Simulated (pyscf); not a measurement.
## Hydrogen abstraction: O=W(=O)(OH)–OH (SMILES [O]=[W](=[O])([OH])[OH]) + H• (SMILES [H]) -> [O–W(=O)(=O)–OH]• (SMILES [O][W](=[O])(=[O])[OH]) + H₂ (SMILES [H][H])

Gas phase, doublet surface, charge 0. Bonds broken: O2–H6. Bonds formed: H6–H8. Single points on ωB97X-D3(BJ)/def2-SVP structures (PySCF, gas phase).

Transition state (Å):

```xyz
8

W     -0.7180     0.2722     0.0270
O      1.1870     0.1928     0.1586
O     -1.3218     1.3012     1.2394
O     -1.0683     0.9418    -1.4952
O     -1.5113    -1.4233     0.2083
H      1.5850     0.2771     1.5286
H     -1.9637    -1.9872    -0.4285
H      1.4251     0.3166     2.3375
```

One imaginary mode, 843i cm⁻¹; descent along it reached the two sides named.

```csv
bond,change,reactant side (Å),saddle,product side
O2–H6,breaks,0.964,1.429,2.7
H6–H8,forms,2.588,0.826,0.762
```

Electronic energies relative to the separated reactants (eV):

```json
[
 {"level": "ωB97X-D3(BJ)/def2-TZVP", "barrier": "0.81", "reaction energy": "+0.70", "reverse barrier": "0.11"},
 {"level": "PBE/def2-TZVP", "barrier": "0.54", "reaction energy": "+0.57", "reverse barrier": "-0.03"},
 {"level": "r²SCAN/def2-TZVP", "barrier": "0.54", "reaction energy": "+0.51", "reverse barrier": "0.03"},
 {"level": "B3LYP-D3(BJ)/def2-TZVP", "barrier": "0.54", "reaction energy": "+0.48", "reverse barrier": "0.06"},
 {"level": "PBE0-D3(BJ)/def2-TZVP", "barrier": "0.76", "reaction energy": "+0.72", "reverse barrier": "0.04"},
 {"level": "M06-2X/def2-TZVP", "barrier": "0.97", "reaction energy": "+0.79", "reverse barrier": "0.18"},
 {"level": "ωB97M-D3(BJ)/def2-TZVP", "barrier": "0.85", "reaction energy": "+0.71", "reverse barrier": "0.14"},
 {"level": "HF/def2-TZVP", "barrier": "1.17", "reaction energy": "+0.42", "reverse barrier": "0.75"}
]
```

With ωB97M-D3(BJ)/def2-TZVP energies and thermal terms (ideal gas, 1 atm, RRHO with modes under 100 cm⁻¹ raised to 100, one conformer, R ln 2 for chiral ones without a mode under 150 cm⁻¹), in eV:

| T (K) | ΔH‡ | ΔG‡ | ΔH | ΔG |
|---|---|---|---|---|
| 298 | 0.77 | 1.06 | +0.69 | +0.64 |
| 600 | 0.75 | 1.36 | +0.68 | +0.60 |
| 900 | 0.74 | 1.67 | +0.65 | +0.57 |
| 1200 | 0.73 | 1.98 | +0.63 | +0.55 |

At PBE this geometry lies under the product side: in single points on another level's saddle the reverse barrier vanishes, and the forward threshold there is about the reaction energy. This is the saddle that the search found; another between the same sides may lie lower. The angle at the transferred H is 153°. Open-shell species with a d-block atom are single-reference here; other states, and whether the spin sits on metal or ligand, were not checked. Elements past Kr carry the def2 core potentials, without spin-orbit coupling.
